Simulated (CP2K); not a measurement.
# UB3LYP/def2-SVPD run of CF3 (trifluoromethyl radical)

Aim: the vertical ionisation energy of CF3 (trifluoromethyl radical) at UB3LYP/def2-SVPD, from 2 runs. 

Program for the calculation: CP2K 2026.2.

## (1) Starting point

The species is CF3 (4 atoms), meant as a doublet with charge 0. SMILES: `F[C](F)F`. Geometry: relaxed at PBE0-D4/def2-TZVP.

Bond lengths: F1–C2 1.313 Å, C2–F3 1.313 Å, C2–F4 1.313 Å. Angles: F1–C2–F3 111.4°, F1–C2–F4 111.4°, F3–C2–F4 111.4°.

## (2) The energy at UB3LYP/def2-SVPD

molecule.xyz

```xyz
4

F     -1.227500     0.024900     0.265400
C     -0.039500    -0.059500    -0.286700
F      0.658900    -1.044900     0.227300
F      0.608100     1.079500    -0.205900
```

gas.inp

```
&FORCE_EVAL
    METHOD QUICKSTEP
    &DFT
        BASIS_SET_FILE_NAME ./def2_svpd.basis
        POTENTIAL_FILE_NAME POTENTIAL
        MULTIPLICITY 2
        UKS T
        ! Quickstep
        &QS
            METHOD GAPW
            EPS_DEFAULT 1.0E-10
        &END
        ! plane-wave cutoff in Ry
        &MGRID
            CUTOFF 280
            REL_CUTOFF 50
            NGRIDS 4
        &END
        &POISSON
            PERIODIC NONE
            POISSON_SOLVER MULTIPOLE
        &END
        &SCF
            SCF_GUESS ATOMIC
            EPS_SCF 1.0E-06
            MAX_SCF 50
            &OT
                MINIMIZER DIIS
                PRECONDITIONER FULL_ALL
            &END
            &OUTER_SCF
                EPS_SCF 1.0E-06
                MAX_SCF 8
            &END
        &END
        &XC
            &XC_FUNCTIONAL
                &HYB_GGA_XC_B3LYP
                &END
            &END
            &HF
                FRACTION 0.2
                &SCREENING
                    EPS_SCHWARZ 1.0E-10
                &END
                &MEMORY
                    MAX_MEMORY 1050
                &END
            &END
        &END
        ! extra output
        &PRINT
            &MOMENTS
                PERIODIC F
                REFERENCE COM
                MAX_MOMENT 1
            &END
            &MO_CUBES
                NLUMO 3
                NHOMO -1
                WRITE_CUBE F
            &END
            &LOWDIN ON
            &END
            &HIRSHFELD OFF
            &END
        &END
    &END
    &SUBSYS
        &CELL
            ABC 10.5 10.7 9.2
            PERIODIC NONE
        &END
        &TOPOLOGY
            COORD_FILE_NAME molecule.xyz
            COORD_FILE_FORMAT XYZ
            &CENTER_COORDINATES
            &END
        &END
        &KIND F
            BASIS_SET def2-SVPD
            POTENTIAL ALL
            LEBEDEV_GRID 194
            RADIAL_GRID 100
        &END
        &KIND C
            BASIS_SET def2-SVPD
            POTENTIAL ALL
            LEBEDEV_GRID 194
            RADIAL_GRID 100
        &END
    &END
&END
&GLOBAL
    PROJECT gas
    RUN_TYPE ENERGY
    PRINT_LEVEL MEDIUM
&END
```

The run is started by

```
$ OMP_NUM_THREADS=1 cp2k.psmp -i gas.inp > gas.out 2>&1
```

Log:

```text
CP2K| version string:                                       CP2K version 2026.2
[...]
 GLOBAL| Method name                                                        CP2K
[...]
 GLOBAL| Run type                                                         ENERGY
[...]
 DFT| Spin unrestricted (spin-polarized) Kohn-Sham calculation               UKS
 DFT| Multiplicity                                                             2
[...]
 DFT| Charge                                                                   0
[...]
 FUNCTIONAL| HYB_GGA_XC_B3LYP:
[...]
 QS| Method:                                                                GAPW
[...]
 QS| Density cutoff [a.u.]:                                                140.0
[...]
 QS| Relative density cutoff [a.u.]:                                        25.0
[...]
                             - Atoms:                                          4
[...]
                             - Spherical basis functions:                     89
[...]
 Number of electrons:                                                         17
[...]
     1 OT DIIS     0.15E+00    3.5     0.28912041      -311.0913890212 -3.11E+02
[...]
     6 OT DIIS     0.15E+00    2.0     0.00000036      -337.3275120537 -9.75E-10
  *** SCF run converged in     6 steps ***
[...]
  Overlap energy of the core charge distribution:               0.00000010947164
  Self energy of the core charge distribution:               -342.80291567344574
  Core Hamiltonian energy:                                    -21.20641812590504
  Hartree energy:                                              44.77898563743643
  Exchange-correlation energy:                                 -9.90422217443334
  Hartree-Fock Exchange energy:                                -7.04837238132947
[...]
                     Mulliken Population Analysis
 #  Atom  Element  Kind  Atomic population (alpha,beta) Net charge  Spin moment
       1     F        1         4.681621     4.648916    -0.330537     0.032705
       2     C        2         2.955211     2.053532     0.991257     0.901679
       3     F        1         4.681553     4.648817    -0.330370     0.032736
       4     F        1         4.681615     4.648735    -0.330350     0.032881
 # Total charge and spin       17.000000    16.000000    -0.000000     1.000000
[...]
  Dipole moment [Debye]
    X= -0.4296569E-01 Y= -0.6569607E-01 Z= -0.3101198E+00  Total=      0.3199005
[...]
 WARNING : did not converge in ot_eigensolver
 number of iterations          299  exceeded maximum
 current gradient / target gradient   6.0676366998288489E-004  /    1.0000000000000001E-005
[...]
 WARNING : did not converge in ot_eigensolver
 number of iterations          299  exceeded maximum
 current gradient / target gradient   8.7114425766863211E-004  /    1.0000000000000001E-005
[...]
 HOMO - LUMO gap [eV] :    9.202909
 ENERGY| Total FORCE_EVAL ( QS ) energy [hartree]           -337.327512053694647
[...]
```

Wall time 2 min (1 thread of Arm Neoverse V2, shared host); peak memory 0.73 GiB.

## (3) The singlet cation

run.inp

```
&FORCE_EVAL
    METHOD QS
    &DFT
        BASIS_SET_FILE_NAME ./def2_svpd.basis
        POTENTIAL_FILE_NAME POTENTIAL
        CHARGE 1
        &QS
            METHOD GAPW
            EPS_DEFAULT 1.0E-10
        &END QS
        ! plane-wave cutoff in Ry
        &MGRID
            CUTOFF 280
            REL_CUTOFF 50
            NGRIDS 4
        &END MGRID
        ! no periodic images
        &POISSON
            PERIODIC NONE
            POISSON_SOLVER MULTIPOLE
        &END POISSON
        &SCF
            SCF_GUESS ATOMIC
            EPS_SCF 1.0E-07
            MAX_SCF 150
            ADDED_MOS 3
            &DIAGONALIZATION
                ALGORITHM STANDARD
            &END DIAGONALIZATION
            &MIXING
                METHOD DIRECT_P_MIXING
                ALPHA 0.4
            &END MIXING
        &END SCF
        ! functional
        &XC
            &XC_FUNCTIONAL
                &HYB_GGA_XC_B3LYP
                &END HYB_GGA_XC_B3LYP
            &END XC_FUNCTIONAL
            &HF
                FRACTION 0.2
                &SCREENING
                    EPS_SCHWARZ 1.0E-10
                &END SCREENING
                &MEMORY
                    MAX_MEMORY 1050
                &END MEMORY
            &END HF
        &END XC
        ! extra output
        &PRINT
            &MOMENTS
                PERIODIC F
                REFERENCE COM
                MAX_MOMENT 1
            &END MOMENTS
            &MO ON
                ENERGIES T
                OCCUPATION_NUMBERS T
                NDIGITS 6
                &EACH
                    QS_SCF 0
                &END EACH
                ADD_LAST NUMERIC
            &END MO
            &LOWDIN ON
            &END LOWDIN
            &HIRSHFELD OFF
            &END HIRSHFELD
            &MO_MOLDEN ON
                NDIGITS 8
            &END MO_MOLDEN
        &END PRINT
    &END DFT
    &SUBSYS
        ! vacuum box
        &CELL
            ABC 10.5 10.7 9.2
            PERIODIC NONE
        &END CELL
        &COORD
            UNIT bohr
            F     -2.3196388     0.0470542     0.5015333
            C     -0.0746442    -0.1124387    -0.5417845
            F      1.2451405    -1.9745748     0.4295347
            F      1.1491425     2.0399594    -0.3890946
        &END COORD
        &TOPOLOGY
            &CENTER_COORDINATES
            &END CENTER_COORDINATES
        &END TOPOLOGY
        &KIND F
            BASIS_SET def2-SVPD
            POTENTIAL ALL
            LEBEDEV_GRID 194
            RADIAL_GRID 100
        &END KIND
        &KIND C
            BASIS_SET def2-SVPD
            POTENTIAL ALL
            LEBEDEV_GRID 194
            RADIAL_GRID 100
        &END KIND
    &END SUBSYS
&END FORCE_EVAL
&GLOBAL
    PROJECT_NAME run
    RUN_TYPE ENERGY
    PRINT_LEVEL MEDIUM
&END GLOBAL
```

The run is started by

```
$ OMP_NUM_THREADS=1 cp2k.psmp -i run.inp > run.out 2>&1
```

Log:

```text
CP2K| version string:                                       CP2K version 2026.2
[...]
 GLOBAL| Method name                                                        CP2K
[...]
 GLOBAL| Run type                                                         ENERGY
[...]
 DFT| Spin restricted Kohn-Sham (RKS) calculation                            RKS
 DFT| Multiplicity                                                             1
[...]
 DFT| Charge                                                                   1
[...]
 FUNCTIONAL| HYB_GGA_XC_B3LYP:
[...]
 QS| Method:                                                                GAPW
[...]
 QS| Density cutoff [a.u.]:                                                140.0
[...]
 QS| Relative density cutoff [a.u.]:                                        25.0
[...]
                             - Atoms:                                          4
[...]
                             - Spherical basis functions:                     89
[...]
 Number of electrons:                                                         32
[...]
     1 P_Mix/Diag. 0.40E+00    2.6     0.62145658      -332.0157504876 -3.32E+02
[...]
    15 DIIS/Diag.  0.12E-06    1.1     0.00000009      -336.9141484576 -2.27E-13
  *** SCF run converged in    15 steps ***
[...]
  Overlap energy of the core charge distribution:               0.00000010947166
  Self energy of the core charge distribution:               -342.80291567344574
  Core Hamiltonian energy:                                    -22.16774096325490
  Hartree energy:                                              45.72571139911314
  Exchange-correlation energy:                                 -9.58200382645505
  Hartree-Fock Exchange energy:                                -6.94428574788682
[...]
                     Mulliken Population Analysis
 #  Atom  Element  Kind  Atomic population                           Net charge
       1     F        1          9.150346                             -0.150346
       2     C        2          4.549395                              1.450605
       3     F        1          9.150268                             -0.150268
       4     F        1          9.149991                             -0.149991
 # Total charge                             32.000000                  1.000000
[...]
  Dipole moment [Debye]
    X= -0.2019149E+00 Y= -0.3031088E+00 Z= -0.1461351E+01  Total=      1.5060517
 ENERGY| Total FORCE_EVAL ( QS ) energy [hartree]           -336.914148457593001
[...]
```

It took 20 s on 1 thread of Arm Neoverse V2, shared host; peak memory 0.61 GiB.

## (4) What came out

Level: UB3LYP/def2-SVPD.

```
                                          quantity          value
                         doublet CF3: total energy  -337.32751 Eh
                        doublet CF3: dipole moment         0.32 D
   doublet CF3: HOMO energy (highest over α and β)       -7.77 eV
    doublet CF3: LUMO energy (lowest over α and β)       -3.11 eV
                                 doublet CF3: ⟨S²⟩          0.752
                      singlet cation: total energy  -336.91415 Eh
                       singlet cation: HOMO energy      -21.17 eV
                       singlet cation: LUMO energy      -14.57 eV
                     singlet cation: HOMO–LUMO gap        6.60 eV
vertical ionisation energy (to the singlet cation)      11.248 eV
```

**Reading.** Removing an electron at fixed nuclei costs 11.25 eV (1085 kJ/mol). 
